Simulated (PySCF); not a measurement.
# TDDFT excited states: C4H9OP

Species: C₄H₉OP.
Cartesian coordinates in Å at the GFN2-xTB level; atoms count from 1:
```xyz
15
C4H9OP angstrom
O      1.0852    2.5020   -0.1441
P      0.6919    1.2399    0.4854
C      1.3230   -0.3088   -0.2737
C      0.1485   -1.2758   -0.1826
C     -1.1069   -0.4639   -0.5005
C     -1.0884    0.7710    0.4019
H      1.0336    1.1562    1.8369
H      2.2238   -0.6792    0.2149
H      1.5669   -0.0714   -1.3130
H      0.0743   -1.6737    0.8315
H      0.2645   -2.1140   -0.8707
H     -1.0719   -0.1520   -1.5467
H     -2.0121   -1.0539   -0.3510
H     -1.6682    1.5991   -0.0061
H     -1.4685    0.5325    1.3959
```

Theory: PySCF 2.14.0, density-fitted response routines, TDDFT PBE0/def2-SVPD, vertical, gas phase, core orbitals frozen in the response.

| state | E (eV) | E (kJ/mol) | λ (nm) | f | main configurations (H = HOMO, L = LUMO) |
| --- | --- | --- | --- | --- | --- |
| S1 | 6.79 | 656 | 182.5 | 0.0002 | H→L (63%), H→L+1 (28%) |
| S2 | 6.87 | 662 | 180.6 | 0.0083 | H→L+1 (63%), H→L (32%) |
| S3 | 6.96 | 671 | 178.3 | 0.0038 | H-1→L+1 (82%) |
| S4 | 7.12 | 687 | 174.2 | 0.020 | H-1→L (88%) |
| S5 | 7.66 | 739 | 161.8 | 0.025 | H-1→L+2 (42%), H→L+3 (19%), H-1→L+3 (17%) |
| S6 | 7.69 | 742 | 161.2 | 0.0073 | H→L+3 (68%), H-1→L+2 (11%) |
| S7 | 7.73 | 746 | 160.3 | 0.014 | H→L+2 (87%) |
| S8 | 7.93 | 765 | 156.4 | 0.052 | H-1→L+3 (63%), H-1→L+2 (24%) |

Triplets, Tamm–Dancoff:

| state | E (eV) | λ (nm) | main configurations (H = HOMO, L = LUMO) |
| --- | --- | --- | --- |
| T1 | 6.54 | 189.5 | H→L+1 (65%), H→L (17%), H→L+3 (9%) |
| T2 | 6.65 | 186.4 | H-1→L+1 (68%), H-1→L+3 (12%) |
| T3 | 6.71 | 184.8 | H→L (73%), H→L+1 (17%) |

The lowest singlet comes at 182 nm (656 kJ/mol) in the vacuum ultraviolet; it is dark (f under 0.0005); its leading configuration is HOMO→LUMO (63%). The strongest level in the table is S8 at 7.93 eV (156 nm, f = 0.052). It is the last of those listed, so stronger ones may follow. Löwdin shares by element: HOMO oxygen 57%, carbon 20% or more, phosphorus 14%; LUMO carbon 33% or more, hydrogen 10% or more (atoms not listed hold the other 57%). Orbital energies (eV): HOMO-3 -10.04, HOMO-2 -9.87, HOMO-1 -7.73, HOMO -7.57, LUMO 0.37, LUMO+1 0.71, LUMO+2 1.18. Of the 8 states listed, 4 reach f = 0.01 and 1 stays under 0.0005. Weighted by f, the mean energy of these states is 7.62 eV. Singlets were solved by full linear response, triplets in the Tamm–Dancoff approximation.

One conformer stands for the species.

Run time: the TDDFT PBE0/def2-SVPD run behind this (15 atoms in its input) took 27 s (wall time) on one thread of Intel Xeon 6975P-C, with a peak memory of 0.81 GiB. The host was shared with other jobs.
